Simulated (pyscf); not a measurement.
Thermochemistry of product channels of H₃C–GaH₂ (SMILES [CH3][GaH2]) + HO–SiH₃ (SMILES O[SiH3]) on the singlet surface, in kcal/mol, from ωB97M-D3(BJ)/def2-TZVP energies (ideal gas, 1 atm, RRHO with modes under 100 cm⁻¹ raised to 100, one conformer, R ln 2 for chiral ones without a mode under 150 cm⁻¹). PySCF, gas phase, ωB97X-D3(BJ)/def2-SVP geometries. That of H₃C–GaH–O–SiH₃ keeps one small imaginary mode (13i cm⁻¹), so it isn't strictly a minimum, and its free energies are less certain.

```
products                                                             ΔE  ΔH(298 K)  ΔG(298 K)  ΔG(900 K)
----------------------------------------------------------------  -----  ---------  ---------  ---------
CH₄ (SMILES C) + H₃Si–O–GaH₂ (SMILES [SiH3][O][GaH2])             -24.6      -23.9      -22.1      -18.0
H₃C–GaH–O–SiH₃ (SMILES [CH3][GaH][O][SiH3]) + H₂ (SMILES [H][H])    ___      -18.4      -15.5        ___
```

Problem. What belongs in the gaps?

Solution. 
- H₃C–GaH–O–SiH₃ (SMILES [CH3][GaH][O][SiH3]) + H₂ (SMILES [H][H]), ΔE: -16.6
- H₃C–GaH–O–SiH₃ (SMILES [CH3][GaH][O][SiH3]) + H₂ (SMILES [H][H]), ΔG(900 K): -11.1

These are energies of the channels, which say nothing of barriers. Elements up to Kr have no core potential and no relativistic terms here.
